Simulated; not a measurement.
Two isomers of C3H4S: A = `C#CCS`, B = `CC1=CS1`.

Program: an electronic-structure code. Geometries: PBE0-D4/def2-TZVP. ΔE: electronic, gas phase. CCSD(T)/CBS adds triple-zeta CCSD(T) − MP2 to the extrapolated MP2 energy (def2 sets, frozen cores). DFT in def2-TZVPP. B3LYP here is the variant with VWN-RPA as its local correlation; programs differ in this. One conformer a species, not always the lowest.

(1) Which is lower in electronic energy at CCSD(T)/CBS, and by how much? (Estimate.)

(2) Give E(B) − E(A) in kcal/mol with LDA (SPW92), CCSD(T)/def2-TZVPP, r2SCAN-D4, B3LYP, PBE0-D4, MP2/def2-TZVPP, PBE-D4. (Estimate.)

(3) Does the order hold for the free energy at 298.15 K (harmonic terms from PBE0-D4)? (Best estimate.)

Largest T1 diagnostic: 0.011.

Answers

(1) The calculation gave: A, by 9.3 kcal/mol.

(2) The program gave: LDA (SPW92) 2.6, CCSD(T)/def2-TZVPP 10.1, r2SCAN-D4 6.1, B3LYP 9.2, PBE0-D4 5.0, MP2/def2-TZVPP 9.1, PBE-D4 4.2. None reverses the order clearly.

(3) The calculation gave: Yes: G(B) − G(A) = +10.7 kcal/mol, for one conformer each.

At CCSD(T), def2-SVP lies +1.6 kcal/mol from the extrapolated value and def2-TZVPP +0.9 kcal/mol. From PBE to PBE0 (25 % exact exchange), in def2-TZVPP and without D4, E(B) − E(A) moves by +0.8 kcal/mol.

Wall times of runs on species here (8 atoms): PBE-D4/def2-TZVPP single point (2 runs), 2.1 to 2.6 s each; r2SCAN-D4/def2-TZVPP single point (2 runs), 4 to 4.1 s each; PBE0-D4/def2-TZVP relaxation (2 runs), 21 to 29 s each; PBE0-D4/def2-TZVP vibrational analysis (2 runs), 80 s to 2.6 min each. They ran on 2 threads of AMD EPYC 7R13 or Arm Neoverse V2. The hosts were shared, and the program was a development build.
